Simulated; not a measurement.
C3H7, quartet, at a GFN2-xTB geometry of the parent state (a state made from the parent by changing its charge; the spin is typed, not shown lowest); HF/STO-3G.

Here is a job for the program.
Input:
```yaml
crystal:
  periodic: [false, false, false]
  atoms:
    - {symbol: C, position_ang: [0.00186015, 0.10449024, 0.56640373]}
    - {symbol: C, position_ang: [-0.00172720, 1.41771511, -0.19203030]}
    - {symbol: C, position_ang: [0.00006446, -1.22825686, -0.25191409]}
    - {symbol: H, position_ang: [-0.88084995, 0.06118922, 1.22991746]}
    - {symbol: H, position_ang: [0.88915671, 0.06252487, 1.22385812]}
    - {symbol: H, position_ang: [0.00293214, -2.12288703, 0.38856881]}
    - {symbol: H, position_ang: [0.88547984, 1.38891864, -0.89834554]}
    - {symbol: H, position_ang: [-0.89370483, 1.38757606, -0.89225478]}
    - {symbol: H, position_ang: [-0.88482823, -1.27117245, -0.89022816]}
    - {symbol: H, position_ang: [0.88062988, -1.26984023, -0.89627193]}
basis:
  gaussian:
    orbitals: STO-3G
hamiltonian:
  xc: hf
magnetization: {spin_polarized: true, initial_magnetization: 3}
```

It wrote (shortened):

```
Functional definition: HF
304 factors; integrals over basis functions are off by at most 2.9e-5 eV
mean field evaluation 1: about -3143.6064 eV, gradient 1.1e1 eV
mean field evaluation 2: about -3143.8615 eV, gradient 1.1e1 eV
mean field evaluation 4: about -3145.8785 eV, gradient 2.7e0 eV
mean field evaluation 8: about -3146.3264 eV, gradient 6.8e-1 eV
mean field evaluation 16: about -3146.7301 eV, gradient 5.7e-4 eV
mean field evaluation 32: about -3145.5141 eV, gradient 5.9e0 eV
mean field evaluation 64: about -3144.8836 eV, gradient 1.4e0 eV
mean field -3147.81689430 eV, -115.6801371985 hartree, gradient 1.9e-5 eV, S^2 3.764681; 2 other end points of the search recorded, 0 dependent functions left out
reference -3147.81689430 eV, -115.6801371985 hartree; 14, 11 occupied and 8, 11 virtual orbitals, 304 factors
Total energy: -3147.81689430 eV, -115.6801371985 hartree
```
